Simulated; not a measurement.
A set of cells, compared by their lattice constants.

Cell A: NbP (I4₁md), 4 atoms in the cell; this is a cell whose start was taken from, or built on, an entry of a structure database, and that this text hasn't matched to a measured one; spin state with PBE: run without spin, k-point mesh 10×10×10 on the run's own vectors.
```xyz
4
Lattice="0.0000 -3.3459 0.0000 3.3459 0.0000 0.0000 -1.6730 1.6730 5.7195" Properties=species:S:1:pos:R:3 pbc="T T T"
Nb     1.6730     0.0000     2.8596
Nb     0.0000     0.0000     5.7194
P      0.0000    -1.6730     3.8051
P      0.0000     0.0000     0.9453
```

Cell B: TaP (I4₁md), 4 atoms in the cell; this is a cell whose start was taken from, or built on, an entry of a structure database, and that this text hasn't matched to a measured one, k-point mesh 10×10×10 on the run's own vectors.
```xyz
4
Lattice="0.0000 -3.3365 0.0000 3.3365 0.0000 0.0000 -1.6682 1.6682 5.7106" Properties=species:S:1:pos:R:3 pbc="T T T"
Ta     1.6682    -1.6682     2.8497
Ta     1.6682     0.0000     5.7050
P      0.0000     0.0000     1.9014
P      0.0000    -1.6682     4.7567
```

Cell C: TaAs (I4₁md), 4 atoms in the cell, k-point mesh 10×10×10 on the run's own vectors.
```
TaAs
1.0
    0.00000    -3.46241     0.00000
    3.46241     0.00000     0.00000
   -1.73121     1.73121     5.87214
Ta As
2 2
Direct
  0.50017   0.50017   0.00033
  0.25017   0.75017   0.50033
  0.08243   0.08243   0.16487
  0.83243   0.33243   0.66487
```

Computed with an electronic-structure code (plane waves, PAW), its PAW set soft_1. Each column's cells are at rest at that level. The structures are the rest points that the relaxations reached, not proven lowest. The meshes named are those of the closing points. Distinct lengths of the conventional cell; for sheets those of the run's cell.

Values (Å):

```csv
cell,PBE
A,"3.346, 11.439"
B,"3.336, 11.421"
C,"3.462, 11.744"
```

With PBE the first length is lowest for B and highest for C.

The program is an electronic-structure code.
